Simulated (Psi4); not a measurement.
CHO (SMILES [CH-]=O), charge -1, singlet, at the geometry of the source list (a gas-phase anion, which may not be bound at this level). Base run: R2SCAN/6-311G** (Psi4 1.11).

The Psi4 input:
```
memory 2 GB

molecule mol {
-1 1
O     0.000000    0.311463    1.009260
C     0.000000    0.311463   -0.210855
H     0.000000   -0.622927   -0.798405
}

set {
  basis 6-311g**
  reference rks
}

energy('r2scan')
print_variables()
```

Variants of this job, named by their change:

```json
[
 {"change": "base", "ΔE vs base (µEh)": "0.0", "SCF cycles": "9", "grid points": "65627", "basis functions": "42"},
 {"change": "dft_radial_points = 35", "ΔE vs base (µEh)": "-647", "SCF cycles": "9", "grid points": "31283", "basis functions": "42"},
 {"change": "d_convergence = 1e-4", "ΔE vs base (µEh)": "0.0", "SCF cycles": "8", "grid points": "65627", "basis functions": "42"},
 {"change": "dft_spherical_points = 434", "ΔE vs base (µEh)": "0.3", "SCF cycles": "9", "grid points": "94247", "basis functions": "42"},
 {"change": "guess = modhuckel", "ΔE vs base (µEh)": "0.0", "SCF cycles": "10", "grid points": "65627", "basis functions": "42"},
 {"change": "scf_type = dfdirj+cosx", "ΔE vs base (µEh)": "0.0", "SCF cycles": "10", "grid points": "65627", "basis functions": "42"},
 {"change": "dft_radial_scheme = multiexp", "ΔE vs base (µEh)": "9.4", "SCF cycles": "9", "grid points": "67846", "basis functions": "42"},
 {"change": "guess = sapgau", "ΔE vs base (µEh)": "0.0", "SCF cycles": "9", "grid points": "65627", "basis functions": "42"},
 {"change": "df_basis_scf = def2-universal-jkfit", "ΔE vs base (µEh)": "50.5", "SCF cycles": "9", "grid points": "65627", "basis functions": "42"},
 {"change": "dft_pruning_scheme = robust", "ΔE vs base (µEh)": "0.0", "SCF cycles": "9", "grid points": "45447", "basis functions": "42"},
 {"change": "ints_tolerance = 1e-8", "ΔE vs base (µEh)": "0.0", "SCF cycles": "9", "grid points": "65627", "basis functions": "42"},
 {"change": "scf_type = direct", "ΔE vs base (µEh)": "88.4", "SCF cycles": "14", "grid points": "65627", "basis functions": "42"},
 {"change": "guess = core", "ΔE vs base (µEh)": "0.0", "SCF cycles": "12", "grid points": "65627", "basis functions": "42"}
]
```

A gas-phase anion may not be bound at this level; its values then depend on the basis.
